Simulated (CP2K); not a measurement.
**C4H11N (tert-butylamine) at GFN2-xTB**

What is the vertical ionisation energy of C4H11N (tert-butylamine) at GFN2-xTB? 

Program for the calculation: CP2K 2026.2.

4 further runs of the same task are left out: 2 that didn't finish, 2 set aside as unsound or not needed.

### 1 The system as given

C4H11N has 16 atoms, charge 0, and is taken as a singlet. SMILES: `CC(C)(C)N`. The shape is that of a PBE0-D4/def2-TZVP optimisation. This is one conformer, not always the lowest.

Bond lengths: C1–C2 1.523 Å, C2–C3 1.523 Å, C2–C4 1.530 Å, C2–N5 1.464 Å, C1–H6 1.092 Å, C1–H7 1.094 Å, C1–H8 1.092 Å, C3–H9 1.094 Å, C3–H10 1.092 Å, C3–H11 1.092 Å, C4–H12 1.094 Å, C4–H13 1.094 Å, C4–H14 1.094 Å, N5–H15 1.014 Å, N5–H16 1.014 Å. Some angles: C1–C2–C3 110.0°, C1–C2–C4 109.8°, C1–C2–N5 107.4°, C3–C2–C4 109.8°, C3–C2–N5 107.4°, C4–C2–N5 112.4°, C2–C1–H6 110.3°, C2–C1–H7 110.8°, C2–C1–H8 111.0°, C2–C3–H9 110.8°.

### 2 The energy at GFN2-xTB

File molecule.xyz:

```xyz
16

C     -0.239600     0.658600    -1.338700
C     -0.060500     0.097800     0.065900
C      1.355300     0.368900     0.557100
C     -0.325800    -1.408700     0.058800
N     -0.977400     0.822100     0.947900
H     -0.050800     1.733700    -1.344200
H     -1.260100     0.490800    -1.696400
H      0.443500     0.177300    -2.042300
H      1.492100    -0.009500     1.574800
H      1.554700     1.442100     0.564700
H      2.092300    -0.121800    -0.082800
H     -0.212700    -1.824800     1.064200
H      0.365500    -1.938200    -0.603300
H     -1.344000    -1.619200    -0.281400
H     -0.896300     0.471000     1.896000
H     -1.936300     0.660000     0.659900
```

File mol.inp:

```
&force_eval
    method Quickstep
    &dft
        &qs
            method XTB
            eps_default 1.0E-10
            &xtb
                gfn_type TBLITE
                &tblite
                    method GFN2
                &end tblite
                check_atomic_charges F
            &end xtb
        &end qs
        &poisson
            periodic NONE
            poisson_solver ANALYTIC
        &end poisson
        &scf
            scf_guess ATOMIC
            eps_scf 1.0E-06
            max_scf 150
            added_mos 4
            &diagonalization
                algorithm STANDARD
            &end diagonalization
            &mixing
                method DIRECT_P_MIXING
                alpha 0.4
            &end mixing
            &smear ON
                method FERMI_DIRAC
                electronic_temperature [K] 300
            &end smear
        &end scf
        &print
            &moments
                periodic F
                reference COM
                max_moment 1
            &end moments
            &mo ON
                energies T
                occupation_numbers T
                ndigits 6
                &each
                    qs_scf 0
                &end each
                add_last NUMERIC
            &end mo
            &hirshfeld OFF
            &end hirshfeld
        &end print
    &end dft
    &subsys
        &cell
            abc 12 11.7 11.9
            periodic NONE
        &end cell
        &topology
            coord_file_name molecule.xyz
            coord_file_format XYZ
            &center_coordinates
            &end center_coordinates
        &end topology
    &end subsys
&end force_eval

&global
    project mol
    run_type ENERGY
    print_level MEDIUM
&end global
```

On the command line:

```bash
OMP_NUM_THREADS=1 cp2k.psmp mol.inp > mol.out
```

Standard output:

```text
CP2K| version string:                                       CP2K version 2026.2
[...]
 GLOBAL| Method name                                                        CP2K
[...]
 GLOBAL| Run type                                                         ENERGY
[...]
                             - Atoms:                                         16
[...]
                             - Spherical basis functions:                     31
[...]
 Number of electrons:                                                         32
[...]
  *** SCF run converged in    11 steps ***
[...]
  Fermi energy:                                                 0.01235321066072
[...]
 TB_DIPOLE| Moment [Debye]          0.03917225      -0.34993417      -0.08635165
 TB_DIPOLE| Derivative [a.u.]       0.00000000       0.00000000       0.00000000
[...]
 ENERGY| Total FORCE_EVAL ( QS ) energy [hartree]            -17.090679493363996
[...]
```

It took 0.28 s on 1 thread of Arm Neoverse V1, shared host.

### 3 The doublet cation

molecule.xyz is that of step 2.

File molecule.inp:

```
&GLOBAL
    PROJECT molecule
    RUN_TYPE ENERGY
    PRINT_LEVEL MEDIUM
&END

&FORCE_EVAL
    METHOD Quickstep
    &DFT
        CHARGE 1
        MULTIPLICITY 2
        UNRESTRICTED_KOHN_SHAM T
        # Quickstep
        &QS
            METHOD XTB
            EPS_DEFAULT 1.0E-10
            &XTB
                GFN_TYPE TBLITE
                &TBLITE
                    METHOD GFN2
                &END
                CHECK_ATOMIC_CHARGES F
            &END
        &END
        &POISSON
            PERIODIC NONE
            POISSON_SOLVER ANALYTIC
        &END
        &SCF
            SCF_GUESS ATOMIC
            EPS_SCF 1.0E-06
            MAX_SCF 150
            ADDED_MOS 4
            &DIAGONALIZATION
                ALGORITHM STANDARD
            &END
            &MIXING
                METHOD DIRECT_P_MIXING
                ALPHA 0.4
            &END
            &SMEAR ON
                METHOD FERMI_DIRAC
                ELECTRONIC_TEMPERATURE [K] 300
                FIXED_MAGNETIC_MOMENT 1.0
            &END
        &END
        &PRINT
            &MOMENTS
                PERIODIC F
                REFERENCE COM
                MAX_MOMENT 1
            &END
            &MO ON
                ENERGIES T
                OCCUPATION_NUMBERS T
                NDIGITS 6
                &EACH
                    QS_SCF 0
                &END
                ADD_LAST NUMERIC
            &END
            &HIRSHFELD OFF
            &END
        &END
    &END
    # atoms, cell and kinds
    &SUBSYS
        # box in angstrom
        &CELL
            ABC 12 11.7 11.9
            PERIODIC NONE
        &END
        &TOPOLOGY
            COORD_FILE_NAME molecule.xyz
            COORD_FILE_FORMAT XYZ
            &CENTER_COORDINATES
            &END
        &END
    &END
&END
```

On the command line:

```bash
OMP_NUM_THREADS=1 cp2k.psmp -i molecule.inp > molecule.out 2>&1
```

Standard output:

```text
CP2K| version string:                                       CP2K version 2026.2
[...]
 GLOBAL| Method name                                                        CP2K
[...]
 GLOBAL| Run type                                                         ENERGY
[...]
                             - Atoms:                                         16
[...]
                             - Spherical basis functions:                     31
[...]
 Number of electrons:                                                         16
[...]
  *** SCF run converged in    17 steps ***
[...]
  Fermi energy:                                                -0.42471415532801
[...]
 TB_DIPOLE| Moment [Debye]         -1.00134118      -0.41138103       0.77984332
 TB_DIPOLE| Derivative [a.u.]       0.00000000       0.00000000       0.00000000
[...]
 ENERGY| Total FORCE_EVAL ( QS ) energy [hartree]            -16.593335150948757
[...]
```

It took 0.34 s on 1 thread of Arm Neoverse V1, shared host.

### 4 Results

At GFN2-xTB:

```
                                                 quantity          value
                             singlet C4H11N: total energy   -17.09068 Eh
singlet C4H11N: dipole moment (from atomic charges alone)         0.36 D
                              singlet C4H11N: HOMO energy       -9.83 eV
                              singlet C4H11N: LUMO energy        1.21 eV
                            singlet C4H11N: HOMO–LUMO gap       11.05 eV
                        singlet C4H11N: dispersion energy  -22.96 kJ/mol
                             doublet cation: total energy   -16.59334 Eh
       doublet cation: HOMO energy (highest over α and β)      -17.12 eV
        doublet cation: LUMO energy (lowest over α and β)      -16.78 eV
                        doublet cation: dispersion energy  -19.09 kJ/mol
       vertical ionisation energy (to the doublet cation)      13.533 eV
```

The vertical ionisation energy comes to 13.53 eV (312 kcal/mol). xTB total energies overstate such differences by several eV unless an empirical shift is taken off; none is applied here. The dipole (singlet C4H11N) comes from point charges on the atoms alone, without atomic dipoles, so it is partial.
